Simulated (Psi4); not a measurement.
**C2H7N (ethanamine): BHLYP/cc-pVDZ**

What is the vertical singlet–triplet gap of C2H7N (ethanamine) at BHLYP/cc-pVDZ? 

Program for the calculation: Psi4 1.11.

1 further run of the same task is left out (set aside as unsound or not needed).

## Step 1: The molecule

C2H7N: 10 atoms, total charge 0, spin state singlet. As SMILES, `CCN`. Geometry: relaxed at PBE0-D4/def2-TZVP. This is one conformer, not always the lowest.

Bond lengths: C1–C2 1.521 Å, C2–N3 1.454 Å, C1–H4 1.094 Å, C1–H5 1.094 Å, C1–H6 1.094 Å, C2–H7 1.095 Å, C2–H8 1.095 Å, N3–H9 1.013 Å, N3–H10 1.013 Å. Some angles: C1–C2–N3 115.8°, C1–C2–H7 109.6°, C1–C2–H8 109.6°, N3–C2–H7 107.7°, N3–C2–H8 107.7°, C2–C1–H4 111.5°, C2–C1–H5 110.9°, C2–C1–H6 110.9°, C2–N3–H9 110.3°, C2–N3–H10 110.3°.

## Step 2: Energy and gradient at BHLYP/cc-pVDZ

File input.json:

```json
{
 "schema_name": "qcschema_input",
 "schema_version": 1,
 "molecule": {
  "schema_name": "qcschema_molecule",
  "schema_version": 2,
  "symbols": ["C", "C", "N", "H", "H", "H", "H", "H", "H", "H"],
  "geometry": [-1.48532473, 0.93163498, -0.98473628, 0.14947734, -1.23342424, -0.03401507, 2.26162423, -0.51948571, 1.5711183, -3.02998687, 0.24736515, -2.17620861, -0.36811865, 2.26502573, -2.10213134, -2.31869395, 1.97570866, 0.59318503, 0.90876929, -2.2894032, -1.64273892, -1.0191293, -2.57531876, 1.021208, 1.63310132, 0.41762947, 3.11842605, 3.42550655, 0.68370291, 0.64156202],
  "molecular_charge": 0,
  "molecular_multiplicity": 1,
  "fix_symmetry": "c1",
  "fix_com": true,
  "fix_orientation": true
 },
 "driver": "gradient",
 "model": {
  "method": "bhhlyp",
  "basis": "cc-pVDZ"
 },
 "keywords": {
  "puream": true,
  "e_convergence": 1e-09,
  "d_convergence": 1e-08,
  "scf_type": "pk",
  "dft_radial_points": 99,
  "dft_spherical_points": 590,
  "scf_properties": ["LOWDIN_CHARGES", "MAYER_INDICES", "WIBERG_LOWDIN_INDICES"]
 }
}
```

Launch:

```bash
psi4 --qcschema input.json -n 1 --memory 1600MB
```

stdout:

```text
[...]
  Running in c1 symmetry.
[...]
  Nuclear repulsion =   83.057808106978541
[...]
  Multiplicity = 1
[...]
  Nalpha       = 13
  Nbeta        = 13
[...]
    Number of basis functions: 77
[...]
   @RKS iter   1:  -134.86574468213686   -3.33733e-01   8.48103e-03 ADIIS/DIIS
[...]
   @RKS iter  11:  -135.08677009137372   -3.35376e-12   1.74662e-09 DIIS
[...]
    Orbital Energies [Eh]
    ---------------------
    Doubly Occupied:
       1A    -14.777941     2A    -10.608059     3A    -10.579098
       4A     -0.996266     5A     -0.831519     6A     -0.696931
       7A     -0.566228     8A     -0.503219     9A     -0.474625
      10A     -0.471157    11A     -0.419284    12A     -0.395352
      13A     -0.294054
[...]
  @RKS Final Energy:  -135.08677009137372
   => Energetics <=
    Nuclear Repulsion Energy =             83.0578081069785412
    One-Electron Energy =                -345.4510187956996106
    Two-Electron Energy =                 137.8920330504192862
    DFT Exchange-Correlation Energy =     -10.5855924530719285
    Empirical Dispersion Energy =           0.0000000000000000
    VV10 Nonlocal Energy =                  0.0000000000000000
    Total Energy =                       -135.0867700913737224
[...]
 Multipole Moments:
 ------------------------------------------------------------------------------------
     Multipole            Electronic (a.u.)      Nuclear  (a.u.)        Total (a.u.)
 ------------------------------------------------------------------------------------
 L = 1.  Multiply by 2.5417464519 to convert [e a0] to [Debye]
 Dipole X            :         -7.2537939            7.0477337           -0.2060602
 Dipole Y            :          5.1417348           -4.7224256            0.4193092
 Dipole Z            :         -4.4426678            4.3386222           -0.1040455
 Magnitude           :                                                    0.4786507
[...]
  -Total Gradient:
     Atom            X                  Y                   Z
    ------   -----------------  -----------------  -----------------
       1       -0.000429059681     0.000955734995    -0.000181869341
       2       -0.001600212394    -0.001367639142    -0.001316757507
       3        0.000028051151     0.002298741800     0.000133854359
       4        0.000710047870     0.000260843944     0.000534155628
       5       -0.000571033298    -0.000887525015     0.000626765590
       6        0.000512681106    -0.000736460858    -0.000862140896
       7       -0.000228320466     0.000331483610     0.000621116204
       8        0.000466119481     0.000425179379    -0.000349016598
       9       -0.000202339977    -0.000719639099     0.001462080331
      10        0.001313325718    -0.000560849577    -0.000668736721
[...]
```

Wall time 17 s (1 thread of AMD EPYC 9R45 (Zen 5), shared host); peak memory 0.94 GiB.

## Step 3: The triplet, same level

File input.dat:

```
memory 1600 mb

molecule molecule1 {
  0 3
  C     -1.48532473     0.93163498    -0.98473628
  C      0.14947734    -1.23342424    -0.03401507
  N      2.26162423    -0.51948571     1.57111830
  H     -3.02998687     0.24736515    -2.17620861
  H     -0.36811865     2.26502573    -2.10213134
  H     -2.31869395     1.97570866     0.59318503
  H      0.90876929    -2.28940320    -1.64273892
  H     -1.01912930    -2.57531876     1.02120800
  H      1.63310132     0.41762947     3.11842605
  H      3.42550655     0.68370291     0.64156202
  units bohr
  symmetry c1
}

set {
  basis cc-pVDZ
  reference uks
  puream true
  e_convergence 1e-09
  d_convergence 1e-08
  scf_type pk
  dft_radial_points 99
  dft_spherical_points 590
  maxiter 200
}

E, wfn = gradient("bhhlyp", return_wfn=True)
```

Launch:

```bash
psi4 -n 1 input.dat output.dat
```

output.dat:

```text
[...]
  Running in c1 symmetry.
[...]
  Nuclear repulsion =   83.057808106978555
[...]
  Multiplicity = 3
[...]
  Nalpha       = 14
  Nbeta        = 12
[...]
    Number of basis functions: 77
[...]
   @UKS iter   1:  -134.67753646044667   -1.45525e-01   6.67988e-03 ADIIS/DIIS
[...]
   @UKS iter  14:  -134.84363369505749   -1.03455e-11   9.75306e-09 DIIS
[...]
   @S^2 Observed:                2.004909426E+00
[...]
  @UKS Final Energy:  -134.84363369505749
   => Energetics <=
    Nuclear Repulsion Energy =             83.0578081069785554
    One-Electron Energy =                -343.7399835765345415
    Two-Electron Energy =                 136.3608884394394920
    DFT Exchange-Correlation Energy =     -10.5223466649409882
    Empirical Dispersion Energy =           0.0000000000000000
    VV10 Nonlocal Energy =                  0.0000000000000000
    Total Energy =                       -134.8436336950574912
[...]
 Multipole Moments:
 ------------------------------------------------------------------------------------
     Multipole            Electronic (a.u.)      Nuclear  (a.u.)        Total (a.u.)
 ------------------------------------------------------------------------------------
 L = 1.  Multiply by 2.5417464519 to convert [e a0] to [Debye]
 Dipole X            :          1.0104798           -1.5298814           -0.5194017
 Dipole Y            :         -1.7243117            1.1434262           -0.5808855
 Dipole Z            :          0.5448624           -0.9842426           -0.4393803
 Magnitude           :                                                    0.8945731
[...]
  -Total Gradient:
     Atom            X                  Y                   Z
    ------   -----------------  -----------------  -----------------
       1       -0.004782179285    -0.025820729067    -0.006205407919
       2       -0.001274767823     0.050039327072     0.004447086218
       3        0.056639917338    -0.002304465648     0.040696689986
       4       -0.001398989926     0.010221207106     0.000078342555
       5       -0.000496529341     0.000473755398    -0.001785597662
       6       -0.001878000789     0.000261422141     0.000126961139
       7       -0.002497726058    -0.003912366496     0.000099783124
       8       -0.000317756877    -0.003599518801    -0.002931394485
       9        0.011243780092    -0.007733786365    -0.063191057987
      10       -0.055238589891    -0.017624997783     0.028663970007
[...]
```

It took 30 s on 1 thread of AMD EPYC 9R45 (Zen 5), shared host; peak memory 0.94 GiB.

## Step 4: Summary of results

At BHLYP/cc-pVDZ:

| quantity | value |
| --- | --- |
| singlet: total energy | -135.08677 Eh |
| singlet: dipole moment | 1.22 D |
| singlet: HOMO energy | -8.00 eV |
| singlet: LUMO energy | 2.62 eV |
| singlet: HOMO–LUMO gap | 10.62 eV |
| singlet: largest force on an atom | 0.128 eV/Å |
| triplet: total energy | -134.84363 Eh |
| triplet: dipole moment | 2.27 D |
| triplet: HOMO energy (highest over α and β) | -1.27 eV |
| triplet: ⟨S²⟩ | 2.005 |
| triplet: largest force on an atom | 3.588 eV/Å |
| vertical energy of the triplet above the singlet | 6.616 eV |

**Reading.** At this shape the triplet lies 6.62 eV (153 kcal/mol) above the singlet.
